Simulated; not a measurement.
System: NH (charge 0, singlet). 
Coordinates optimised at B3LYP-D3(BJ)/def2-TZVP:
```xyz
2

N      0.0000     0.0000    -0.1300
H      0.0000     0.0000     0.9099
```
Charge 0, spin multiplicity 1.

Wanted: vertical triplet-singlet gap (E(triplet) - E(singlet); each state is the SCF solution reached for its spin; the singlet uses one restricted closed-shell determinant, although the true ¹Δ state needs two: its T1 is only 0.008, but its largest doubles amplitude is above 0.2), in eV. Correlated levels leave the core frozen; radicals and triplets are spin-unrestricted; no spin-orbit term is included. Non-relativistic. CBS(X,Y): correlation extrapolated as X^-3; Hartree-Fock from the larger set.

```
level           program  vertical triplet-singlet gap (eV)
--------------  -------  ---------------------------------
HF/def2-TZVPPD  unnamed                              -2.89
```

Q: Estimate the value at CCSD(T)/CBS(aug-cc-pVTZ,aug-cc-pVQZ) as computed with an electronic-structure code.

A: -1.85 eV
